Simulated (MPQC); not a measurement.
**triplet C2HF, step by step**

We compute a single-point energy (triplet C2HF, UPW91/def2-SV(P)), then the energy (singlet C2HF, PW91/def2-SVP), then the energy (singlet C2HF, PW91/def2-TZVP), then a single-point energy (singlet C2HF, PW91/def2-TZVPP) of C2HF. 

The calculation is run with MPQC 2.3.1.

1 further run of the same task is left out (set aside as unsound or not needed). Runs told in other sessions of the task aren't counted.

### 1 The system as given

C2HF: 4 atoms, total charge 0, spin state triplet. SMILES of the parent species: `C#CF`. The coordinates come from a GFN2-xTB relaxation. That shape belongs to the parent species and isn't relaxed for this state.

Bond lengths: C1–C2 1.193 Å, C2–F3 1.283 Å, C1–H4 1.046 Å. Angles: C1–C2–F3 178.8°, C2–C1–H4 178.2°.

### 2 A single-point energy at UPW91/def2-SV(P) (run 1)

input.in

```
% C2HF
molecule<Molecule>: (
   symmetry = c1
   unit = bohr
   { atoms geometry } = {
      C  [ -0.70173090 0.85143500 -0.56364861 ]
      C  [ 0.56977132 -0.70105060 0.46177348 ]
      F  [ 1.91650354 -2.40692527 1.53793471 ]
      H  [ -1.78454397 2.25654086 -1.43605957 ]
   }
)
basis<GaussianBasisSet>: (
   name = "def2-SV(P)"
   molecule = $:molecule
   basisdir = "."
   puream = yes
)
mpqc: (
   checkpoint = no
   savestate = no
   restart = no
   do_energy = yes
   do_gradient = no
   optimize = no
   mole<UKS>: (
      molecule = $:molecule
      basis = $:basis
      total_charge = 0
      multiplicity = 3
      memory = 1000000000
      print_evals = yes
      print_npa = yes
      maxiter = 70
      value_accuracy = 1e-08
      functional<StdDenFunctional>: ( name = "PW91" )
      integrator<RadialAngularIntegrator>: ( grid = fine )
      guess_wavefunction<HSOSHF>: (
         molecule = $:molecule
         total_charge = 0
         multiplicity = 3
         memory = 1000000000
         value_accuracy = 1e-3
         basis<GaussianBasisSet>: (
            name = "STO-3G"
            molecule = $:molecule
         )
         guess_wavefunction<ExtendedHuckelWfn>: (
            molecule = $:molecule
            total_charge = 0
            multiplicity = 3
            basis<GaussianBasisSet>: (
               name = "STO-3G"
               molecule = $:molecule
            )
         )
      )
   )
)
```

The basis set def2-SV(P) is read from a file made from the Basis Set Exchange's data (not shown).

The run is started by

```sh
mpqc -o input.out input.in
```

Log:

```text
MPQC: Massively Parallel Quantum Chemistry
                                   Version 2.3.1

  Using IntegralV3 by default for molecular integrals evaluation

      HSOSSCF::init: total charge = 0

      docc = [ 10 ]
      socc = [ 2 ]

  USCF::init: total charge = 0

  alpha = [ 12 ]
  beta  = [ 10 ]

  Molecular formula C2HF

  The following keywords in "input.in" were ignored:
    mpqc:mole:guess_wavefunction:guess_wavefunction:multiplicity

  MPQC options:
    matrixkit     = <ReplSCMatrixKit>
    restart       = no
    checkpoint    = no
    savestate     = no
    do_energy     = yes
    do_gradient   = no
    optimize      = no
    write_pdb     = no
    print_mole    = yes
    print_timings = yes

  SCF::compute: energy accuracy = 1.0000000e-08

  nuclear repulsion energy =   55.5887187382

  Projecting guess wavefunction into the present basis set

      SCF::compute: energy accuracy = 1.0000000e-03

      nuclear repulsion energy =   55.5887187382

      Using symmetric orthogonalization.
      n(basis):            16
      Maximum orthogonalization residual = 2.02093
      Minimum orthogonalization residual = 0.128113
      Using symmetric orthogonalization.
      n(basis):            16
      Maximum orthogonalization residual = 2.02093
      Minimum orthogonalization residual = 0.128113
      Using guess wavefunction as starting vector
          docc = [ 11]
          socc = [ 0]

      Beginning iterations.  Basis is STO-3G.
      iter     1 energy = -163.4420435738 delta = 4.73618e-01
      iter     2 energy = -172.8099371965 delta = 1.52441e-01
      iter     3 energy = -172.9786581257 delta = 6.55293e-02
      iter     4 energy = -173.0114112538 delta = 2.23835e-02
      iter     5 energy = -173.0226454141 delta = 1.08961e-02
      iter     6 energy = -173.0295598505 delta = 1.31902e-02
      iter     7 energy = -173.0300053983 delta = 3.84002e-03
      iter     8 energy = -173.0301080517 delta = 1.24703e-03

      HOMO is    12   A =   0.204830
      LUMO is    13   A =   0.446873

      total scf energy = -173.0301080517

      Projecting the guess density.

        The number of electrons in the guess density = 22
        Using symmetric orthogonalization.
        n(basis):            44
        Maximum orthogonalization residual = 3.94847
        Minimum orthogonalization residual = 0.000818277
        The number of electrons in the projected density = 21.9188

      Projecting the guess density.

        The number of electrons in the guess density = 22
        The number of electrons in the projected density = 21.9188

  Beginning iterations.  Basis is def2-SV(P).
  Integrated electron density error = -0.000554477774
  iter     1 energy = -175.8239956391 delta = 1.58212e-01
  Integrated electron density error = -0.000833553682
  iter     2 energy = -176.0134647645 delta = 6.53061e-02
  Integrated electron density error = -0.001243254936
  iter     3 energy = -176.0412751047 delta = 1.98742e-02
  Integrated electron density error = -0.000185462559
  iter     4 energy = -176.0850733056 delta = 8.77872e-03
  Integrated electron density error = -0.000183710373
  iter     5 energy = -176.0852746348 delta = 2.52227e-03
  Integrated electron density error = -0.000003169113
  iter     6 energy = -176.0857217182 delta = 7.54814e-04
  Integrated electron density error = -0.000003183886
  iter     7 energy = -176.0857846943 delta = 4.99372e-04
  Integrated electron density error = -0.000003192608
  iter     8 energy = -176.0858063645 delta = 3.64711e-04
  Integrated electron density error = -0.000003192832
  iter     9 energy = -176.0858201202 delta = 3.71557e-04
  Integrated electron density error = -0.000003192372
  iter    10 energy = -176.0858318277 delta = 3.31516e-04
  [... 50 further iterations ...]
  Integrated electron density error = 0.000000573688
  iter    61 energy = -176.1134981583 delta = 3.99514e-04
  Integrated electron density error = 0.000000615785
  iter    62 energy = -176.1135580582 delta = 3.60424e-04
  Integrated electron density error = 0.000000656821
  iter    63 energy = -176.1135990101 delta = 3.20391e-04
  Integrated electron density error = 0.000000685178
  iter    64 energy = -176.1136239995 delta = 2.23534e-04
  Integrated electron density error = 0.000000710625
  iter    65 energy = -176.1136422977 delta = 1.95364e-04
  Integrated electron density error = 0.000000730503
  iter    66 energy = -176.1136540864 delta = 1.64346e-04
  Integrated electron density error = 0.000000743791
  iter    67 energy = -176.1136615169 delta = 1.10335e-04
  Integrated electron density error = 0.000000759019
  iter    68 energy = -176.1136686529 delta = 1.24702e-04
  Integrated electron density error = 0.000002311071
  iter    69 energy = -176.1136794032 delta = 7.52776e-05
  Integrated electron density error = 0.000002312814
  iter    70 energy = -176.1136827691 delta = 8.56357e-05

  <S^2>exact = 2.000000
  <S^2>      = 2.004604

  total scf energy = -176.1136827691
ERROR: SC EXCEPTION RAISED:
terminate called after throwing an instance of 'sc::ToleranceExceeded'
```

It took 17 s on 1 thread of Arm Neoverse V2, shared host; peak memory 0.22 GiB.

No converged result was reached.

### 3 The singlet: a single-point energy at PW91/def2-SVP (run 2)

input.in

```
% C2HF
molecule<Molecule>: (
   symmetry = c1
   unit = bohr
   { atoms geometry } = {
      C  [ -0.70173090 0.85143500 -0.56364861 ]
      C  [ 0.56977132 -0.70105060 0.46177348 ]
      F  [ 1.91650354 -2.40692527 1.53793471 ]
      H  [ -1.78454397 2.25654086 -1.43605957 ]
   }
)
basis<GaussianBasisSet>: (
   name = "def2-SVP"
   molecule = $:molecule
   basisdir = "."
   puream = yes
)
mpqc: (
   checkpoint = no
   savestate = no
   restart = no
   do_energy = yes
   do_gradient = no
   optimize = no
   mole<CLKS>: (
      molecule = $:molecule
      basis = $:basis
      total_charge = 0
      memory = 1000000000
      print_evals = yes
      print_npa = yes
      maxiter = 70
      value_accuracy = 1e-08
      functional<StdDenFunctional>: ( name = "PW91" )
      integrator<RadialAngularIntegrator>: ( grid = fine )
      guess_wavefunction<CLHF>: (
         molecule = $:molecule
         total_charge = 0
         memory = 1000000000
         value_accuracy = 1e-3
         basis<GaussianBasisSet>: (
            name = "STO-3G"
            molecule = $:molecule
         )
      )
   )
)
```

The basis set def2-SVP is read from a file made from the Basis Set Exchange's data (not shown).

The run is started by

```sh
mpqc -o input.out input.in
```

Log:

```text
MPQC: Massively Parallel Quantum Chemistry
                                   Version 2.3.1

  Using IntegralV3 by default for molecular integrals evaluation

      CLSCF::init: total charge = 0

      docc = [ 11 ]
      nbasis = 16

  CLSCF::init: total charge = 0

  docc = [ 11 ]
  nbasis = 47

  Molecular formula C2HF

  MPQC options:
    matrixkit     = <ReplSCMatrixKit>
    restart       = no
    checkpoint    = no
    savestate     = no
    do_energy     = yes
    do_gradient   = no
    optimize      = no
    write_pdb     = no
    print_mole    = yes
    print_timings = yes

  SCF::compute: energy accuracy = 1.0000000e-08

  nuclear repulsion energy =   55.5887187382

  integral intermediate storage = 176431 bytes
  integral cache = 999805521 bytes
  Projecting guess wavefunction into the present basis set

      SCF::compute: energy accuracy = 1.0000000e-03

      nuclear repulsion energy =   55.5887187382

      integral intermediate storage = 33036 bytes
      integral cache = 999964788 bytes
      Starting from core Hamiltonian guess

      Using symmetric orthogonalization.
      n(basis):            16
      Maximum orthogonalization residual = 2.02093
      Minimum orthogonalization residual = 0.128113
      Beginning iterations.  Basis is STO-3G.
      iter     1 energy = -172.8859456503 delta = 4.83061e-01
      iter     2 energy = -173.2691224906 delta = 9.44655e-02
      iter     3 energy = -173.2932296468 delta = 4.18622e-02
      iter     4 energy = -173.3028130840 delta = 1.81748e-02
      iter     5 energy = -173.3036375902 delta = 5.27315e-03

      HOMO is    11   A =  -0.334307
      LUMO is    12   A =   0.401552

      total scf energy = -173.3036375902

      Projecting the guess density.

        The number of electrons in the guess density = 22
        Using symmetric orthogonalization.
        n(basis):            47
        Maximum orthogonalization residual = 3.98961
        Minimum orthogonalization residual = 0.000817079
        The number of electrons in the projected density = 21.9194

  Beginning iterations.  Basis is def2-SVP.
  Integrated electron density error = -0.000571865751
  iter     1 energy = -176.1219252028 delta = 1.47456e-01
  Integrated electron density error = -0.000170407368
  iter     2 energy = -176.1525537370 delta = 7.58575e-02
  Integrated electron density error = -0.000217068762
  iter     3 energy = -176.0422141385 delta = 4.31594e-02
  Integrated electron density error = -0.000194757046
  iter     4 energy = -176.3131379796 delta = 2.42644e-02
  Integrated electron density error = -0.000195437411
  iter     5 energy = -176.3357139255 delta = 1.09905e-02
  Integrated electron density error = 0.000002237564
  iter     6 energy = -176.3501434189 delta = 5.35086e-03
  Integrated electron density error = 0.000002232937
  iter     7 energy = -176.3503555740 delta = 8.58420e-04
  Integrated electron density error = 0.000002325117
  iter     8 energy = -176.3504092655 delta = 3.19270e-04
  Integrated electron density error = 0.000002324634
  iter     9 energy = -176.3504094888 delta = 2.48826e-05
  Integrated electron density error = 0.000002324794
  iter    10 energy = -176.3504094979 delta = 6.44379e-06
  Integrated electron density error = 0.000002324749
  iter    11 energy = -176.3504094987 delta = 1.19456e-06
  Integrated electron density error = 0.000002324746
  iter    12 energy = -176.3504094987 delta = 2.67396e-07
  Integrated electron density error = 0.000002324748
  iter    13 energy = -176.3504094987 delta = 9.36539e-08
  Integrated electron density error = 0.000002324748
  iter    14 energy = -176.3504094987 delta = 6.31405e-08
  Integrated electron density error = 0.000002324747
  iter    15 energy = -176.3504094987 delta = 5.06430e-08

  A
        1  -24.36010    2.00000
        2   -9.99742    2.00000
        3   -9.91788    2.00000
        4   -1.17752    2.00000
        5   -0.68643    2.00000
        6   -0.56965    2.00000
        7   -0.47757    2.00000
        8   -0.45551    2.00000
        9   -0.45549    2.00000
       10   -0.25292    2.00000
       11   -0.25291    2.00000
       12    0.02476    0.00000
       13    0.02579    0.00000
       14    0.03315    0.00000
       15    0.08167    0.00000
       16    0.22719    0.00000
       17    0.38669    0.00000
       18    0.42283    0.00000
       19    0.42283    0.00000
       20    0.53668    0.00000
       21    0.54120    0.00000
       22    0.54126    0.00000
       23    0.61432    0.00000
       24    0.91923    0.00000
       25    1.01358    0.00000
       26    1.08859    0.00000
       27    1.08963    0.00000
       28    1.19147    0.00000
       29    1.32053    0.00000
       30    1.32170    0.00000
       31    1.43366    0.00000
       32    1.43367    0.00000
       33    1.68866    0.00000
       34    1.68893    0.00000
       35    1.80044    0.00000
       36    1.82904    0.00000
       37    1.82904    0.00000
       38    2.11185    0.00000
       39    2.46780    0.00000
       40    2.46976    0.00000
       41    2.63308    0.00000
       42    2.91787    0.00000
       43    2.91788    0.00000
       44    3.39725    0.00000
       45    3.40313    0.00000
       46    3.46800    0.00000
       47    4.15189    0.00000

  HOMO is    11   A =  -0.252905
  LUMO is    12   A =   0.024763

  total scf energy = -176.3504094987
Value of the MolecularEnergy: -176.3504094987

  Closed Shell Kohn-Sham (CLKS) Parameters:
    Function Parameters:
      value_accuracy    = 3.485447e-09 (1.000000e-08) (computed)
      gradient_accuracy = 0.000000e+00 (1.000000e-06)
      hessian_accuracy  = 0.000000e+00 (1.000000e-04)

    Molecule:
      Molecular formula: C2HF
      molecule<Molecule>: (
        symmetry = c1
        unit = "bohr"
        {  n atoms                        geometry                     }={
           1     C [   -0.7017309000     0.8514350000    -0.5636486100]
           2     C [    0.5697713200    -0.7010506000     0.4617734800]
           3     F [    1.9165035400    -2.4069252700     1.5379347100]
           4     H [   -1.7845439700     2.2565408600    -1.4360595700]
        }
      )
      Atomic Masses:
         12.00000   12.00000   18.99840    1.00783

    Electronic basis:
      GaussianBasisSet:
        nbasis = 47
        nshell = 21
        nprim  = 41
        name = "def2-SVP"
    Natural Population Analysis:
       n   atom    charge     ne(S)     ne(P)     ne(D)
        1    C   -0.394426  3.035604  3.355808  0.003014
        2    C    0.404125  2.759413  2.828699  0.007763
        3    F   -0.241622  3.814492  5.422940  0.004189
        4    H    0.231922  0.766605  0.001472

    SCF Parameters:
      maxiter = 70
      density_reset_frequency = 10
      level_shift = 0.000000

    CLSCF Parameters:
      charge = 0
      ndocc = 11
      docc = [ 11 ]

    Functional:
      Standard Density Functional: PW91
      Sum of Functionals:
        +0.0000000000000000 Hartree-Fock Exchange
        +1.0000000000000000
          Object of type PW91XFunctional
        +1.0000000000000000
          Object of type PW91CFunctional
    Integrator:
      RadialAngularIntegrator:
        Pruned fine grid employed
                            CPU Wall
mpqc:                      4.02 4.02
  NAO:                     0.00 0.00
  calc:                    4.01 4.01
    vector:                4.01 4.01
      density:             0.00 0.00
      evals:               0.01 0.01
      extrap:              0.01 0.01
      fock:                3.93 3.93
        accum:             0.00 0.00
        init pmax:         0.00 0.00
        integrate:         3.11 3.11
        local data:        0.00 0.00
        setup:             0.00 0.00
        sum:               0.00 0.00
        symm:              0.00 0.00
      vector:              0.01 0.01
        density:           0.00 0.00
        evals:             0.00 0.00
        extrap:            0.00 0.00
        fock:              0.00 0.00
          accum:           0.00 0.00
          ao_gmat:         0.00 0.00
          init pmax:       0.00 0.00
          local data:      0.00 0.00
          setup:           0.00 0.00
          sum:             0.00 0.00
          symm:            0.00 0.00
  input:                   0.01 0.01
```

Run time: 4.2 s. Hardware: 1 thread of Arm Neoverse V2, shared host; peak memory 0.22 GiB.

Run 3 isn't shown in full; the table further down has it.

(Part 1 of 2 ends here.)
